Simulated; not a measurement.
A nudged elastic band was laid between two geometries of CH4NSi (7 atoms, charge -1, multiplicity 1).

Level of theory: RKS PBE0-D4/def2-SVP.

* movable images: 5
* climbing image: yes
* spring: 5.0 eV/Å²
* optimiser: quadratic models (default)
* start path: IDPP
* force threshold: 0.05 eV/Å
* iteration limit: 60
* end points: relaxed

First end point:

```xyz
7
Properties=species:S:1:pos:R:3
C -1.182 -0.910 -0.948
Si -0.274 0.355 -0.256
N 1.251 -0.010 0.614
H -2.060 -0.575 -1.541
H -0.316 1.882 -0.075
H 1.220 0.282 1.591
H 1.361 -1.025 0.615
```

Last end point:

```xyz
7
Properties=species:S:1:pos:R:3
C -1.524 -0.778 -0.440
Si -0.256 0.348 -0.282
N 1.046 0.067 0.918
H -2.329 -0.474 -1.145
H 0.237 1.673 -0.891
H 0.860 -0.836 1.356
H 1.967 -0.001 0.485
```

Task: Which bonds break or form, and what moves?

Result: No bond is made or broken. The dihedral H5–Si2–N3–H7 goes from 176 to -59°. The two ends are copies of one structure, up to a mirror image or an exchange of like atoms.

Task: What energy profile does the band end with?

Result: The forces met the threshold. The highest image is number 3 of 0 to 6, 0.065 eV above the ends, which have the same energy within 2 meV. A vibrational analysis at the climbing image gives one clearly imaginary mode, 212i cm⁻¹: a first-order saddle point. Limits of this set-up: an anion without diffuse functions, the dipole of an ion depends on the origin.

```tsv
image	path coordinate (Å)	energy (eV)	dihedral H5–Si2–N3–H7 (°)
0	0.00	0.000	176
1	0.39	0.017	-165
2	0.77	0.049	-145
3	1.16	0.065	-125
4	1.55	0.050	-103
5	1.94	0.017	-82
6	2.33	0.000	-59
```

Task: What is the geometry of the highest image?

Result: 
```xyz
7
Properties=species:S:1:pos:R:3
C -1.412 -0.838 -0.512
Si -0.228 0.377 -0.285
N 1.253 0.080 0.714
H -2.252 -0.480 -1.154
H -0.030 1.826 -0.736
H 0.947 -0.222 1.640
H 1.723 -0.743 0.334
```

Task: What are the harmonic wavenumbers there?

Result: 212i, 277, 326, 610, 672, 673, 740, 871, 886, 1006, 1565, 1990, 3000, 3515, 3589 cm⁻¹.

Time of the run: 59 s on 1 thread of Arm Neoverse V2, with other jobs on the host, peak memory 0.12 GiB.
